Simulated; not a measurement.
Reaction (isomerisation): `N=C=CN` → `C=NC=N`

Program: an electronic-structure code. Geometries: PBE0-D4/def2-TZVP. ΔE: electronic, gas phase. CCSD(T)/CBS adds triple-zeta CCSD(T) − MP2 to the extrapolated MP2 energy (def2 sets, frozen cores). DFT in def2-TZVPP. B3LYP here is the variant with VWN-RPA as its local correlation; programs differ in this. Each species was taken in one conformer, which may not be the lowest.

`N=C=CN`:

Cartesian coordinates in Å:
```
N -0.644 0.717 -1.875
C -0.425 0.114 -0.829
C -0.122 -0.577 0.241
N 0.691 -0.123 1.310
H -1.429 1.370 -1.828
H -0.605 -1.538 0.375
H 1.462 -0.758 1.478
H 1.072 0.795 1.129
```

`C=NC=N`:

Cartesian coordinates in Å:
```
C -0.554 1.288 0.173
N 0.432 0.502 0.077
C 0.125 -0.857 -0.118
N 0.990 -1.764 -0.234
H -1.597 0.951 0.111
H -0.377 2.351 0.325
H -0.940 -1.121 -0.170
H 1.922 -1.349 -0.163
```

```tsv
level	ΔE (kcal/mol)
PBE0-D4	-8.4
B3LYP-D4	-9.7
ωB97M-V	-10.1
HF/def2-QZVPP	-14.5
```

Task: What does CCSD(T)/CBS give? (An estimate is asked.)

Result: the program gave: -11.8 kcal/mol. The listed levels differ from it by 3.4, 2.1, 1.7, -2.7 kcal/mol.

Largest T1 diagnostic among the species: 0.014.

From PBE to PBE0 (25 % exact exchange), in def2-TZVPP and without D4, ΔE moves by −0.8 kcal/mol. In def2-TZVPP, CCSD(T) changes the Hartree–Fock value by +1.7 kcal/mol (the triples alone add −0.2 kcal/mol) and MP2 changes it by +3.0 kcal/mol.

CCSD(T)/CBS has its own doubt, a few kJ/mol and more with outer-core shells, so smaller differences from it don't rank the levels.

Wall times of runs on species here (8 atoms): PBE0-D4/def2-TZVPP single point (2 runs), 2 to 2.5 s each; B97M-V/def2-TZVPP single point (2 runs), 6 to 6.5 s each; PBE0-D4/def2-TZVP relaxation (2 runs), 19 to 31 s each; PBE0-D4/def2-TZVP vibrational analysis (2 runs), 73 to 77 s each. They ran on 2 threads of Arm Neoverse V1 (where recorded). Some hosts were shared with other jobs. The program was a development build.
